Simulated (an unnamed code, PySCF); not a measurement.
Species: C2H3O2, charge -1, multiplicity 1. It need not be the lowest isomer of its formula. Whether it binds its extra electron was not tested at this geometry. 
Coordinates optimised at B3LYP-D3(BJ)/def2-TZVP (unnamed code):
```xyz
7

C     -0.1570     0.1438    -0.0018
O      0.1631     1.3535     0.0337
O     -1.2984    -0.3710    -0.0367
C      1.0233    -0.8811     0.0026
H      1.9941    -0.3812    -0.0103
H      0.9522    -1.5122     0.8941
H      0.9389    -1.5426    -0.8650
```
Charge -1, spin multiplicity 1.

Total electronic energies in hartree. Cores are frozen in the correlated levels unless marked. Spin-orbit coupling is left out. Non-relativistic. Basis-set limits of correlation are two-point, X^-3; Hartree-Fock from the larger set. [CCSD(T)-MP2]/basis is that difference in the basis named.

```tsv
level	program	energy (Eh)
RI-HF/aug-cc-pVTZ	unnamed code	-227.32903
r2SCAN/def2-TZVPD	unnamed code	-228.50257
TPSSh/def2-TZVPD	PySCF	-228.62260
r2SCAN0-D4/def2-TZVPD	unnamed code + dftd4	-228.46655
LC-wPBE/def2-TZVPD	unnamed code	(withheld)
wB97X-V/def2-TZVPD	unnamed code	(withheld)
B2PLYP-D3(BJ)/def2-TZVPD	unnamed code + dftd3	(withheld)
MP2/STO-3G	unnamed code	-224.24394
MP2/cc-pVDZ	unnamed code	-227.88160
RI-MP2/cc-pVTZ	unnamed code	-228.12824
RI-MP2/cc-pVQZ	unnamed code	-228.21153
SCS-MP2/cc-pVDZ	unnamed code	-227.86271
CCSD(T)/6-31G*	unnamed code	-227.87604
CCSD(T)/cc-pVDZ	unnamed code	-227.92309
RI-MP2/CBS(aug-cc-pVTZ,aug-cc-pVQZ)+[CCSD(T)-MP2]/aug-cc-pVTZ	unnamed code	-228.3073
```

What belongs in the gaps?


- LC-wPBE/def2-TZVPD, energy (Eh): -228.48094
- wB97X-V/def2-TZVPD, energy (Eh): -228.54640
- B2PLYP-D3(BJ)/def2-TZVPD, energy (Eh): -228.45982
